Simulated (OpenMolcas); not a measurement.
**One shape, several levels: SiH (SMILES [SiH])**

Wanted: a comparison of 3 runs (UPBE/cc-pVDZ, UPBE0/cc-pVDZ, ROMP2/cc-pVDZ) of SiH. 

Program for the calculation: OpenMolcas 26.06.

## 1. Starting point

The species is SiH (2 atoms), meant as a doublet with charge 0. As SMILES, `[SiH]`. The Si1–H2 distance was set to 2.298 Å, away from the relaxed value.

## 2. The energy at UPBE/cc-pVDZ (run 1)

Contents of test.input:

```
&GATEWAY
BasLib = $CurrDir
Coord
2
bohr
Si     0.00000000     0.00000000    -1.46162757
H      0.00000000     0.00000000     2.88020718
Basis = cc-pVDZ
Group = NoSym
&SEWARD
GridInput
Grid=UltraFine
End of Grid
&SCF
UHF
Spin = 2
KSDFT = PBE
Thresholds = 1e-10 1e-07 1e-07 1e-05
PrOrbitals = 1 1
```

The basis set cc-pVDZ is read from a file made from the Basis Set Exchange's data (not shown).

Command:

```console
$ export MOLCAS_MEM=1860
$ pymolcas test.input > test.log
```

Log:

```text
--- Start Module: gateway ---
[...]
--- Stop Module: gateway /rc=_RC_ALL_IS_WELL_ ---
--- Start Module: seward ---
[...]
      Basis functions           23
--- Stop Module: seward /rc=_RC_ALL_IS_WELL_ ---
--- Start Module: scf ---
[...]
       Convergence after 372 Iterations
[...]
::    Total KS-DFT energy                            -289.7762736766
[...]
      Total spin, S                                     0.5059682586
[...]
      Total electronic charge=   15.000000
      Total            charge=   -0.000000
[...]
      Dipole Moment (debye):
      Origin of the operator (angstrom)=    0.0000    0.0000   -0.6936
                   X=  1.1150E-06               Y= -4.1770E-07               Z= -1.6192E+00           Total=  1.6192E+00
      Quadrupole Moment (debye*angstrom):
[...]
--- Stop Module: scf /rc=_RC_ALL_IS_WELL_ ---
[...]
```

Wall time 71 s (1 thread of Arm Neoverse V2, shared host); peak memory 0.37 GiB.

## 3. The energy at UPBE0/cc-pVDZ (run 2)

Contents of test.inp:

```
&GATEWAY
BasLib=$CurrDir
Coord
2
bohr
Si     0.00000000     0.00000000    -1.46162757
H      0.00000000     0.00000000     2.88020718
Basis=cc-pVDZ
Group=NoSym
&SEWARD
GridInput
Grid=UltraFine
End of Grid
&SCF
UHF
Spin=2
KSDFT=PBE0
Thresholds=1e-10 1e-07 1e-07 1e-05
PrOrbitals=1 1
```

The basis set cc-pVDZ is read from a file made from the Basis Set Exchange's data (not shown).

Command:

```console
$ export MOLCAS_MEM=1860
$ pymolcas test.inp > test.log
```

Log:

```text
--- Start Module: gateway ---
[...]
--- Stop Module: gateway /rc=_RC_ALL_IS_WELL_ ---
--- Start Module: seward ---
[...]
      Basis functions           23
--- Stop Module: seward /rc=_RC_ALL_IS_WELL_ ---
--- Start Module: scf ---
[...]
       Convergence after  13 Iterations
[...]
::    Total KS-DFT energy                            -289.7987704528
[...]
      Total spin, S                                     0.5128888906
[...]
      Total electronic charge=   15.000000
      Total            charge=   -0.000000
[...]
      Dipole Moment (debye):
      Origin of the operator (angstrom)=    0.0000    0.0000   -0.6936
                   X=  2.8644E-15               Y=  2.2035E-15               Z= -1.7141E+00           Total=  1.7141E+00
      Quadrupole Moment (debye*angstrom):
[...]
--- Stop Module: scf /rc=_RC_ALL_IS_WELL_ ---
[...]
```

Wall time 3.9 s (1 thread of Arm Neoverse V2, shared host); peak memory 0.37 GiB.

## 4. The energy at ROMP2/cc-pVDZ (run 3)

Contents of test.input:

```
&GATEWAY
  BasLib=$CurrDir
  Coord
  2
  bohr
  Si     0.00000000     0.00000000    -1.46162757
  H      0.00000000     0.00000000     2.88020718
  Basis=cc-pVDZ
  Group=NoSym

&SEWARD

&SCF
  UHF
  Spin=2
  Thresholds=1e-10 1e-07 1e-07 1e-05
  PrOrbitals=1 1

&RASSCF
  FileOrb=$Project.UnaOrb
  Spin=2
  Nactel=1 0 0
  Inactive=7
  Ras2=1
  OutOrbitals=Canonical
  OrbListing=Nothing

&CASPT2
  IPEA=0.0
  Frozen=5
```

The basis set cc-pVDZ is read from a file made from the Basis Set Exchange's data (not shown).

Command:

```console
$ export MOLCAS_MEM=1860
$ pymolcas test.input > test.log
```

Log:

```text
--- Start Module: gateway ---
[...]
--- Stop Module: gateway /rc=_RC_ALL_IS_WELL_ ---
[...]
      Basis functions           23
[...]
       Convergence after  20 Iterations
[...]
::    Total SCF energy                               -289.3685140669
[...]
      Total spin, S                                     0.7141462239
[...]
--- Start Module: rasscf ---
[...]
      Number of active orbitals                  1
[...]
      Spin quantum number                      0.5
[...]
      Active orbitals                            1
[...]
      Number of CSFs                             1
[...]
      Number of root(s) required                 1
[...]
      Convergence after 10 iterations
[...]
      printout of CI-coefficients larger than  0.05 for root  1
      energy=    -289.355595
      conf/sym  1     Coeff  Weight
             1  u   1.00000 1.00000
      Natural orbitals and occupation numbers for root  1
      sym 1:   1.000000
      ************************************************************************************************************************
      *                                                    Final results                                                     *
[...]
::    RASSCF root number  1 Total energy:   -289.35559458
[...]
      Total electronic charge=   15.000000
      Total            charge=   -0.000000
[...]
      Dipole Moment (debye):
      Origin of the operator (angstrom)=    0.0000    0.0000   -0.6936
                   X=  2.8814E-13               Y= -5.8202E-13               Z= -2.2577E+00           Total=  2.2577E+00
      Quadrupole Moment (debye*angstrom):
[...]
--- Stop Module: rasscf /rc=_RC_ALL_IS_WELL_ ---
--- Start Module: caspt2 ---
[...]
 ###    WARNING: User changed nr of frozen orbitals.                         ###
 ###############################################################################
[...]
      E2 (Variational):          -0.0755973657
      Total energy:            -289.4311919414
[...]
      Reference weight:           0.94616
[...]
::    CASPT2 Root  1     Total energy:   -289.43119194
[...]
--- Stop Module: caspt2 /rc=_RC_ALL_IS_WELL_ ---
[...]
```

Wall time 2.2 s (1 thread of Arm Neoverse V2, shared host); peak memory 0.37 GiB.

## 5. The series

| run | level | integration grid | frozen core orbitals | energy (Eh) | dipole moment (D) | HOMO energy (eV) | LUMO energy (eV) | wall time |
| --- | --- | --- | --- | --- | --- | --- | --- | --- |
| 1 | UPBE/cc-pVDZ | UltraFine | – | -289.776274 | 1.62 | -4.79 | -4.51 | 71 s |
| 2 | UPBE0/cc-pVDZ | UltraFine | – | -289.798770 | 1.71 | -5.91 | -3.62 | 3.9 s |
| 3 | ROMP2/cc-pVDZ | – | 5 | -289.431192 | – | – | – | 2.2 s |

## 6. What came out

| quantity | value |
| --- | --- |
| run 3: total energy | -289.43119 Eh |

What this shows: Totals of different functionals can't be ranked against each other. All runs together took 77 s, the longest 71 s.
